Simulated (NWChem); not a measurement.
A calculation on acetic acid (C$_{2}$H$_{4}$O$_{2}$)

```xyz
8

C      1.3480     0.3505     0.0000
C     -0.0703    -0.1359     0.0000
O     -0.9451     0.8829     0.0000
O     -0.4204    -1.2855     0.0000
H      2.0306    -0.5058     0.0000
H      1.5274     0.9785    -0.8848
H      1.5274     0.9785     0.8848
H     -1.8277     0.4815     0.0000
```
Charge 0, spin multiplicity 1.

All runs are NWChem calculations. Structure: optimised with PBE0/def2-SVP, a minimum by its harmonic frequencies. It is one conformer; others weren't searched.

Symmetry labels belong to the abelian group Cs used in the runs, with the axes of the coordinates shown.

### Question
List the lowest 6 singlet excitations that TD-PBE/def2-SVP gives, with oscillator strengths.

### Answer
```csv
state,symmetry,energy (eV),wavelength (nm),f
1,a",5.75,216,0.001
2,a',7.09,175,0.052
3,a',7.79,159,0.001
4,a",8.46,147,0.002
5,a',8.60,144,0.120
6,a",8.89,139,0.000
```
